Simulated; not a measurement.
Working through a geometry optimisation of C4H2ClF, SMILES C#C/C=C(/F)Cl

Program: the program's Python interface.

Run as a notebook:

**Cell 1**
```python
import itertools

import dft as az
from ase.data import atomic_numbers, covalent_radii
import numpy as np
from rdkit import Chem
from rdkit.Chem import AllChem
```

**Cell 2**
```python
# a force-field geometry from the SMILES
rd = Chem.AddHs(Chem.MolFromSmiles('C#C/C=C(/F)Cl'))
AllChem.EmbedMolecule(rd, randomSeed=791)
AllChem.UFFOptimizeMolecule(rd)
geometry = az.Crystal.molecule()
for atom, xyz in zip(rd.GetAtoms(), rd.GetConformer().GetPositions()):
    geometry = geometry.atom(atom.GetSymbol(), xyz.round(5).tolist())

calc = (
    geometry.calculation()
    .basis(gaussian='def2-SVP')
    .functional('cam_b3lyp')
)
symbols = [site.symbol for site in geometry.cartesian_sites]
start = np.array([site.position_ang for site in geometry.cartesian_sites], dtype=float)
data = calc.relax(force_tolerance=0.005).run().report
end = np.array(data['positions_ang'])
```

**Cell 3**
```python
for key in ('converged', 'free_energy_ev', 'reference_energy_ev', 'n_frozen', 'n_occupied', 'n_virtual'):
    print(f'{key:22s} {data[key]}')

# pairs closer than 1.2 times the sum of covalent radii, before or after
radius = [covalent_radii[atomic_numbers[s]] for s in symbols]
span = lambda where, i, j: np.linalg.norm(where[i] - where[j])
bonded = [(i, j) for i, j in itertools.combinations(range(len(symbols)), 2) if min(span(start, i, j), span(end, i, j)) < 1.2 * (radius[i] + radius[j])]
print('pair        before    after (A)')
for i, j in bonded:
    print(f'{symbols[i]}{i}-{symbols[j]}{j}'.ljust(10), f'{span(start, i, j):8.4f} {span(end, i, j):8.4f}')
with open('c4h2clf_opt.xyz', 'w') as handle:
    handle.write(f'{len(symbols)}\nrelaxed C4H2ClF\n')
    handle.writelines(f'{s:2s} {x:11.6f} {y:11.6f} {z:11.6f}\n' for s, (x, y, z) in zip(symbols, end))
```
Output:
```text
converged              True
free_energy_ev         -19405.330008213805
reference_energy_ev    -19405.330008213805
n_frozen               0
n_occupied             [26, 26]
n_virtual              [72, 72]
pair        before    after (A)
C0-C1        1.2056   1.2079
C0-H6        1.0583   1.0741
C1-C2        1.4402   1.4213
C2-C3        1.3337   1.3362
C2-H7        1.0824   1.0934
C3-F4        1.3557   1.3182
C3-Cl5       1.7601   1.7094
```

It writes `c4h2clf_opt.xyz`:
```text
8
relaxed C4H2ClF
C    -2.060115   -0.415534    0.214729
C    -0.910660   -0.422228   -0.156259
C     0.437638   -0.466077   -0.603791
C     1.296748    0.554666   -0.530391
F     2.535102    0.438166   -0.966897
Cl    0.958824    2.103825    0.108346
H    -3.081521   -0.402991    0.546650
H     0.823973   -1.389847   -1.043077
```

Notes:
- Total energies depend on the basis set; only differences at equal settings carry meaning.
- The end point is the stationary point reached from this start; no frequency run checks that it is a minimum, and the basis set is modest.
- Finished in 26 s on 1 thread of INTEL(R) XEON(R) PLATINUM 8581C CPU @ 2.30GHz (Emerald Rapids), with other jobs on the host, peak memory 0.38 GiB.
